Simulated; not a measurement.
Input file:

```yaml
crystal:
  periodic: [false, false, false]
  atoms:
    - {symbol: Al, position_ang: [0.000000, 0.022242, 0.647090]}
    - {symbol: N, position_ang: [0.000000, -0.117095, -1.084740]}
    - {symbol: H, position_ang: [0.000000, 1.031812, -2.248026]}
basis:
  gaussian: {orbitals: def2-SVP}
magnetization: {spin_polarized: true, initial_magnetization: 1}
hamiltonian: {xc: {name: PBE}, pseudopotentials: {relativity: scalar}}
correlation: {method: ccsdt_q, electrons: outside_noble_gas}
output: {forces: true}
```

```sh
$ dft run in.yaml --threads 1 --pin off --events-out ev --progress --plain --max-ram 2393MiB
```

Problem. Roughly how long does this take on 1 thread of Arm Neoverse V1, shared host, and how much host memory?

Solution. 95 s wall and 0.86 GiB.

```
616 factors; integrals over basis functions are off by at most 1.8e-7 eV
mean field evaluation 1: about -8082.4869 eV, gradient 5.9e1 eV
mean field evaluation 2: about -8082.4867 eV, gradient 5.9e1 eV
mean field evaluation 4: about -8083.0932 eV, gradient 4.7e1 eV
mean field evaluation 8: about -8101.3573 eV, gradient 1.8e0 eV
mean field evaluation 16: about -8101.3802 eV, gradient 4.4e-3 eV
mean field evaluation 32: about -8100.9916 eV, gradient 1.2e-6 eV
mean field evaluation 64: about -8101.3788 eV, gradient 1.1e-1 eV
mean field -8101.38016696 eV, -297.7202298231 hartree, gradient 9.1e-6 eV, S^2 0.769492; 6 other end points of the search recorded, 0 dependent functions left out
6 core orbitals not correlated: weight in the atoms' cores, before any rotation towards them, 1.000 or more for the frozen orbitals, at most 0.000 for the correlated occupied ones
reference -8082.68598773 eV, -297.0332314078 hartree; 5, 4 occupied and 26, 27 virtual orbitals, 616 factors
second order -6.97994255 eV of doubles, -0.47059986 eV of singles
cycle   1  -6.55036209 eV  change    9.1e-1 eV  update   1.7e-1
cycle   2  -7.26040401 eV  change   -7.1e-1 eV  update   1.3e-1
cycle   3  -7.60984733 eV  change   -3.5e-1 eV  update   3.8e-2
...
cycle  20  -7.70850194 eV  change   -5.7e-6 eV  update   6.7e-6
cycle  21  -7.70849262 eV  change    9.3e-6 eV  update   3.5e-6
cycle  22  -7.70849162 eV  change    1.0e-6 eV  update   2.3e-6
cycle  23  -7.70849067 eV  change    9.5e-7 eV  update   1.5e-6
cycle  24  -7.70849229 eV  change   -1.6e-6 eV  update   8.9e-7
cycle  25  -7.70849272 eV  change   -4.3e-7 eV  update   5.7e-7
cycle  26  -7.70849295 eV  change   -2.3e-7 eV  update   3.7e-7
cycle  27  -7.70849240 eV  change    5.5e-7 eV  update   2.3e-7
cycle  28  -7.70849215 eV  change    2.5e-7 eV  update   1.4e-7
perturbative correction -0.06360873 eV, -0.0023375777 hartree
the calculation of the forces begins
mean field evaluation 96: about -8082.6860 eV, gradient 1.1e1 eV
Total energy: -8090.45808862 eV, -297.3188508472 hartree
Relativity: scalar
Atom 0 at     0.000000     0.022242     0.647090 Å, force     0.000000     0.272127     0.940547 eV/Å
Atom 1 at     0.000000    -0.117095    -1.084740 Å, force    -0.000000     2.623748    -4.168792 eV/Å
Atom 2 at     0.000000     1.031812    -2.248026 Å, force    -0.000000    -2.895875     3.228245 eV/Å
Dipole moment:    -0.000000     0.103433     0.188393 e Å
```

Forces (eV/Å):
```
Al   0.000  0.272  0.941
N    0.000  2.624 -4.169
H    0.000 -2.896  3.228
```
